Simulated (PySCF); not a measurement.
# Atomic charges against the basis set

Species: C3H8S.
Bonds: C1–C2, C2–C3, C2–S4. Hydrogens: H5, H6, H7 on C1; H8 on C2; H9, H10, H11 on C3; H12 on S4.

PBE0 throughout (PySCF), one geometry, spherical d and f functions. The structure is a single PBE0-D3(BJ)/def2-SVP conformer in the gas phase; no vibrational or solvent corrections. Atoms taken as equivalent share a column and are averaged.

Mulliken charges (e):

```csv
basis,functions,C1/C3,C2,S4,H5 (×6),H8,H12
pcSseg-0,56,-0.541,-0.807,+0.012,+0.235,+0.312,+0.157
cc-pVDZ,100,-0.024,-0.291,-0.105,+0.047,+0.076,+0.085
pcSseg-1,115,-0.219,-0.461,-0.106,+0.120,+0.163,+0.125
aug-cc-pVDZ,168,+0.749,-0.748,+0.081,-0.124,-0.248,+0.159
IGLO-III,229,-0.382,-0.179,+0.098,+0.124,+0.144,-0.044
cc-pVTZ,236,-0.274,-0.082,-0.174,+0.102,+0.104,+0.091
```

IAO charges (e):

| basis | functions | C1/C3 | C2 | S4 | H5 (×6) | H8 | H12 |
| --- | --- | --- | --- | --- | --- | --- | --- |
| pcSseg-0 | 56 | -0.421 | -0.192 | -0.098 | +0.146 | +0.167 | +0.090 |
| cc-pVDZ | 100 | -0.411 | -0.152 | -0.090 | +0.139 | +0.147 | +0.080 |
| pcSseg-1 | 115 | -0.411 | -0.160 | -0.087 | +0.140 | +0.149 | +0.080 |
| aug-cc-pVDZ | 168 | -0.422 | -0.153 | -0.102 | +0.144 | +0.151 | +0.088 |
| IGLO-III | 229 | -0.425 | -0.162 | -0.083 | +0.144 | +0.151 | +0.080 |
| cc-pVTZ | 236 | -0.425 | -0.159 | -0.092 | +0.144 | +0.152 | +0.083 |

Hirshfeld charges (e):

```
      basis  functions   C1/C3      C2      S4  H5 (×6)      H8     H12
   pcSseg-0         56  -0.111  +0.005  -0.073   +0.035  +0.036  +0.045
    cc-pVDZ        100  -0.116  -0.010  -0.071   +0.038  +0.042  +0.044
   pcSseg-1        115  -0.121  -0.016  -0.065   +0.039  +0.043  +0.047
aug-cc-pVDZ        168  -0.130  -0.031  -0.053   +0.042  +0.047  +0.043
   IGLO-III        229  -0.132  -0.029  -0.042   +0.041  +0.045  +0.043
    cc-pVTZ        236  -0.125  -0.023  -0.063   +0.041  +0.047  +0.042
```

Some averages cover members that differ in this geometry, most widely: H5 (×6), Mulliken in IGLO-III +0.110 to +0.141 e.

Q: Which scheme is steadiest as the basis changes?

A: Largest range over the bases for any column: Hirshfeld 0.04 e, IAO 0.04 e, Mulliken 1.29 e. Hirshfeld and IAO charges move least and Mulliken charges most, counted in e.

Q: How much do the charges still move between the two largest bases, IGLO-III and cc-pVTZ?

A: At most, over all atoms: Mulliken 0.272 e, IAO 0.009 e, Hirshfeld 0.022 e.

Q: What do the same runs give for the total energy, the frontier levels and the dipole moment?

A: 
```csv
basis,energy (Eh),HOMO (eV),LUMO (eV),μ (D)
pcSseg-0,-516.3024,-6.80,1.11,2.15
cc-pVDZ,-517.0469,-6.60,0.94,1.67
pcSseg-1,-517.0064,-6.76,0.65,1.79
aug-cc-pVDZ,-517.0569,-6.76,-0.19,1.76
IGLO-III,-517.0982,-6.67,0.43,1.51
cc-pVTZ,-517.0994,-6.74,0.55,1.69
```

The dipole is fixed by the density alone, so its range of 0.64 D shows that the density itself changes with the basis, not only its division among atoms.

Wall time of the runs with 12 atoms in the input: PBE0/pcSseg-0 NMR shielding, 3.9 s; PBE0/pcSseg-1 NMR shielding, 7.3 s; PBE0/cc-pVDZ NMR shielding, 8.2 s; PBE0/aug-cc-pVDZ NMR shielding, 19 s; PBE0/IGLO-III NMR shielding, 30 s; PBE0/cc-pVTZ NMR shielding, 36 s. They ran on one thread of Arm Neoverse V1. The times give a sense of scale, and aren't a controlled comparison. The hosts were shared with other jobs.
